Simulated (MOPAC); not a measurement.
**CHF3S (SMILES FC(F)(F)S) at PM6**

Aim: the vertical ionisation energy of CHF3S at PM6, from 2 runs. 

The results are computed with MOPAC 23.2.5.

2 further runs of the same task are left out: 2 set aside as unsound or not needed.

## 1. The molecule

CHF3S has 6 atoms, charge 0, and is taken as a singlet. SMILES: `FC(F)(F)S`. The shape was relaxed beforehand at PM6.

Bond lengths: F1–C2 1.330 Å, C2–F3 1.333 Å, C2–F4 1.333 Å, C2–S5 1.808 Å, S5–H6 1.355 Å. Angles: F1–C2–F3 106.1°, F1–C2–F4 106.1°, F1–C2–S5 111.0°, F3–C2–F4 105.4°, F3–C2–S5 113.8°, F4–C2–S5 113.8°, C2–S5–H6 97.2°.

## 2. The harmonic vibrations at PM6

The input, chf3s.mop:

```
THERMO(298,398,100) FORCE PM6 AUX(PRECISION=6) T=10M THREADS=1
CHF3S, PM6

F 0.545828 1 -0.935337 1 1.290328 1
C 0.123142 1 -0.382648 1 0.156856 1
F -0.963819 1 -1.065667 1 -0.203874 1
F 1.045577 1 -0.672398 1 -0.761439 1
S -0.165196 1 1.390106 1 0.367940 1
H -0.569470 1 1.648646 1 -0.899606 1
```

Command:

```bash
$ mopac chf3s.mop
```

chf3s.out:

```text
MOPAC v23.2.5
PM6 CALCULATION RESULTS
[...]
           Empirical Formula: C H F3 S  =     6 atoms
      MOLECULAR POINT GROUP   :   Cs
[...]
 DIPOLE           X         Y         Z       TOTAL
 POINT-CHG.     1.792    -0.666     0.986     2.151
 HYBRID        -0.201    -0.028     0.041     0.207
 SUM            1.591    -0.693     1.027     2.016
          GRADIENT NORM =   0.00499
[...]
          ZERO POINT ENERGY      14.499 KCAL/MOL
[...]
 FREQUENCY           130.87         S 5 -- H 6         +76.3% ( 99.0%)      0.0%
[...]
 FREQUENCY           269.15         F 1 -- S 5         +18.9% (135.8%)     99.5%
[...]
 FREQUENCY          1192.83         C 2 -- F 4         +21.5% ( 75.3%)     50.9%
[...]
 FREQUENCY          1305.90         C 2 -- F 3         +27.7% ( 86.2%)     81.6%
[...]
 FREQUENCY          1333.13         F 1 -- C 2         +30.5% ( 91.6%)     94.7%
[...]
 FREQUENCY          2657.83         S 5 -- H 6         +99.8% (100.0%)    100.0%
[...]
   TEMP. (K)   PARTITION FUNCTION   H.O.F.    ENTHALPY  HEAT CAPACITY ENTROPY
                                   KCAL/MOL   CAL/MOLE    CAL/K/MOL  CAL/K/MOL
 298.00  VIB.     0.6000D+01                  1606.6227    11.1892     8.9518
         ROT.     0.1135D+06                   888.2803     2.9808    26.1114
         INT.     0.6811D+06                  2494.9030    14.1700    35.0632
         TRA.     0.9970D+27                  1480.4672     4.9680    39.7770
         TOT.                     -163.958    3975.3702    19.1380    74.8402
 298.00  VIB.     0.6000D+01                  1606.6227    11.1892     8.9518
         ROT.     0.1135D+06                   888.2803     2.9808    26.1114
[...]
           FORCE CONSTANT IN CARTESIAN COORDINATES (Millidynes/A)
    ATOM   CHEMICAL       X               Y               Z
   NUMBER   SYMBOL  FORCE CONSTANT  FORCE CONSTANT  FORCE CONSTANT
      1       F        8.198054        0.868625        0.824641
      2       C        8.534999        7.986498        7.488991
      3       F        1.483885        7.406970        0.848335
      4       F        1.491888        1.934649        6.312653
      5       S        4.623787        1.493405        2.908517
      6       H        3.899142        0.192006        0.403234
[...]
 * JOB ENDED NORMALLY *
[...]
```

It took 0.12 s on 1 thread of Arm Neoverse V2, shared host.

## 3. The doublet cation: the energy at PM6

The input, run.mop:

```
DISP UHF DOUBLET CHARGE=1 1SCF PM6 AUX(PRECISION=9) THREADS=1
job CHF3S

F      0.545828 1    -0.935337 1     1.290328 1
C      0.123142 1    -0.382648 1     0.156856 1
F     -0.963819 1    -1.065667 1    -0.203874 1
F      1.045577 1    -0.672398 1    -0.761439 1
S     -0.165196 1     1.390106 1     0.367940 1
H     -0.569470 1     1.648646 1    -0.899606 1
```

Command:

```bash
$ mopac run.mop
```

run.out:

```text
MOPAC v23.2.5
PM6 CALCULATION RESULTS
[...]
           Empirical Formula: C H F3 S  =     6 atoms
      MOLECULAR POINT GROUP   :   Cs
[...]
     SCF FIELD WAS ACHIEVED
[...]
                              SUM =         67.07947 KCAL/MOL = FINAL HEAT OF FORMATION
          TOTAL ENERGY            =      -1714.76214 EV
          ELECTRONIC ENERGY       =      -4242.06453 EV
          CORE-CORE REPULSION     =       2527.30239 EV
          COSMO AREA              =        104.91 SQUARE ANGSTROMS
          COSMO VOLUME            =         90.70 CUBIC ANGSTROMS
          IONIZATION POTENTIAL    =         17.573074 EV
          ALPHA SOMO LUMO (EV)    =        -17.815 -7.913
          BETA  SOMO LUMO (EV)    =        -17.573 -9.640
          NO. OF ALPHA ELECTRONS  =         16
          NO. OF BETA  ELECTRONS  =         15
          MOLECULAR WEIGHT        =        102.0741         POINT GROUP:  Cs
[...]
                             CARTESIAN COORDINATES
   1    F        0.545828000    -0.935337000     1.290328000
   2    C        0.123142000    -0.382648000     0.156856000
   3    F       -0.963819000    -1.065667000    -0.203874000
   4    F        1.045577000    -0.672398000    -0.761439000
   5    S       -0.165196000     1.390106000     0.367940000
   6    H       -0.569470000     1.648646000    -0.899606000
           Empirical Formula: C H F3 S  =     6 atoms
      MOLECULAR POINT GROUP   :   Cs
[...]
              NET ATOMIC CHARGES AND DIPOLE CONTRIBUTIONS
  ATOM NO.   TYPE          CHARGE      No. of ELECS.   s-Pop       p-Pop       d-Pop
    1          F          -0.048366        7.0484     1.97284     5.07552
    2          C           0.217558        3.7824     1.20427     2.57817
    3          F          -0.054914        7.0549     1.97325     5.08167
    4          F          -0.054871        7.0549     1.97325     5.08163
    5          S           0.741991        5.2580     1.89910     3.16238     0.19654
    6          H           0.198602        0.8014     0.80140
 DIPOLE           X         Y         Z       TOTAL
 POINT-CHG.    -1.506     7.234    -0.320     7.396
 HYBRID         0.051     0.007     0.187     0.194
 SUM           -1.455     7.241    -0.133     7.387
[...]
                    (S**2)  =    0.760317
[...]
 * JOB ENDED NORMALLY *
[...]
```

It took 0.04 s on 1 thread of Arm Neoverse V2, shared host.

## 4. Outcome

At PM6:

| quantity | value |
| --- | --- |
| run 2, PM6: heat of formation | -164.0 kcal/mol |
| run 2, PM6: lowest harmonic wavenumber | 131 cm⁻¹ |
| run 2, PM6: highest harmonic wavenumber | 2658 cm⁻¹ |
| run 2, PM6: zero-point energy | 60.7 kJ/mol |
| doublet cation: total energy | -63.01635 Eh |
| doublet cation: HOMO energy (over α and β) | -17.57 eV |
| doublet cation: LUMO energy (over α and β) | -9.64 eV |
| doublet cation: heat of formation | 67.1 kcal/mol |
| doublet cation: ⟨S²⟩ | 0.760 |
| vertical ionisation energy (to the doublet cation) | 10.019 eV |

In words: The vertical ionisation energy comes to 10.02 eV (231 kcal/mol). 
